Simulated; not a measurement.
CH, SMILES `[CH+]` (charge 1, multiplicity 3).

Z-matrix (Å, degrees):
```
C
H 1 1.1425
```
Charge +1, spin multiplicity 3. This triplet is an excited state of CH+, whose ground state is a singlet.

### Question
Give the CASSCF energy and the corrected energy for frozen-core fic-MRCISD+Q@CASSCF(2e,2o)/cc-pVTZ // B3LYP-D3(BJ)/def2-TZVP run with an electronic-structure code.

### Answer

```
Quantity                       Value
-----------------------  -----------
natural occupations       1.00, 1.00
CASSCF energy            -37.9004 Ha
corrected energy         -37.9814 Ha
weight of the reference        0.960
```
